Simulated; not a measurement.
## Molecular dynamics of H5Si

The input (input.yaml):

```yaml
crystal:
  periodic: [false, false, false]
  atoms:
    - { symbol: H, position_ang: [0.5899, -0.142, -1.1217] }
    - { symbol: H, position_ang: [1.0286, -0.2693, -1.9854] }
    - { symbol: Si, position_ang: [-0.2724, 0.0721, 0.5299] }
    - { symbol: H, position_ang: [-1.4745, -0.7371, 0.4163] }
    - { symbol: H, position_ang: [-0.5378, 1.4962, 0.6365] }
    - { symbol: H, position_ang: [0.6661, -0.4199, 1.5244] }
magnetization:
  spin_polarized: true
  initial_magnetization: 1
basis:
  gaussian: { orbitals: def2-SVP }
hamiltonian:
  xc: b3lyp
  dispersion: d4
md:
  timestep: 0.5
  n_steps: 150
  ensemble: nve
  temperature: 600.0
  initial_velocities: maxwell_boltzmann
  seed: 860004
```

Command:

```bash
$ dft run input.yaml --threads 1 --pin off --max-ram 2048MiB --backend cpu --events-out ev --progress --plain --runs-dir out
```

It starts from a rough guess of a transition structure, not a stationary point.

Output, in part (step lines, the closing report, with atoms numbered from 0):

```
md step     0: t =     0.00 fs  T =   600.0 K  F+E_penalty+E_count = -7954.37052631 eV  E_kin = 0.310224 eV  conserved = -7954.06030231 eV  (22 SCF iters)
[... lines left out ...]
Total energy: -7954.54407979 eV, -292.3241031487 hartree
Atom 0 at     2.146456    -0.280507    -4.887345 Å, force     0.522333     2.173607    -0.773416 eV/Å
Atom 1 at     2.334331     0.501199    -5.165597 Å, force    -0.522640    -2.173633     0.774103 eV/Å
Atom 2 at    -0.350311     0.023166     0.772696 Å, force     0.250375    -0.606248    -1.157188 eV/Å
Atom 3 at    -1.695640    -0.448946     0.570548 Å, force    -0.961801    -0.520766    -0.234919 eV/Å
Atom 4 at    -0.183268     1.256552     0.050586 Å, force     0.271717     0.887734    -0.658060 eV/Å
Atom 5 at    -0.158814     0.262996     2.137092 Å, force     0.440016     0.239306     2.049480 eV/Å
Dipole moment:     0.027571    -0.022241    -0.000551 e Å
```

The steps, from the saved trajectory:

```tsv
time (fs)	T (K)	potential energy less start (eV)	conserved less start (meV/atom)
0.0	600	0.000	0.00
2.5	642	-0.022	0.02
5.0	408	0.099	0.00
7.5	492	0.056	-0.05
10.0	597	0.001	-0.06
12.5	461	0.073	0.22
15.0	756	-0.080	0.00
17.5	1064	-0.242	-0.44
20.0	721	-0.061	0.31
22.5	1085	-0.253	-0.40
25.0	1308	-0.369	-0.47
27.5	954	-0.181	0.31
30.0	1280	-0.354	-0.39
32.5	1309	-0.367	0.02
35.0	1067	-0.240	0.21
37.5	1184	-0.303	-0.11
40.0	1264	-0.341	0.31
42.5	1145	-0.282	0.04
45.0	1129	-0.274	0.01
47.5	1211	-0.314	0.35
50.0	1138	-0.279	-0.09
52.5	1024	-0.218	0.18
55.0	1249	-0.334	0.21
57.5	1291	-0.359	-0.30
60.0	1053	-0.232	0.25
62.5	1290	-0.357	-0.04
65.0	1226	-0.326	-0.37
67.5	913	-0.160	0.34
70.0	1258	-0.341	-0.22
72.5	1322	-0.376	-0.54
75.0	940	-0.173	0.40
```

The run went to its last step. The conserved energy stayed within 0.61 meV per atom of its start (net change 0.4 meV per atom), so the integration is sound. The system heated up, since it started high on the potential surface and ran downhill. A run of 0.075 ps of so small a system gives no equilibrium averages.

The step under study would form H1–Si3 and break H1–H2. These pairs go: H1–Si3 1.88 → 6.19 Å, H1–H2 0.98 → 0.85 Å. In the last frame they stand as before the step (other bonds may differ from the relaxed reactants and products). It ends as H2 + H3Si. Pairs count as bonded within 1.25 times the sum of covalent radii (0.12 Å more for H–H).

Last frame:

```xyz
6
Properties=species:S:1:pos:R:3
H 2.147 -0.281 -4.887
H 2.334 0.501 -5.166
Si -0.350 0.023 0.773
H -1.696 -0.449 0.571
H -0.183 1.257 0.051
H -0.159 0.263 2.137
```

Run time: 3 min on 1 thread of Intel(R) Xeon(R) Processor @ 2.70GHz, with other jobs on the host, peak memory 0.11 GiB.
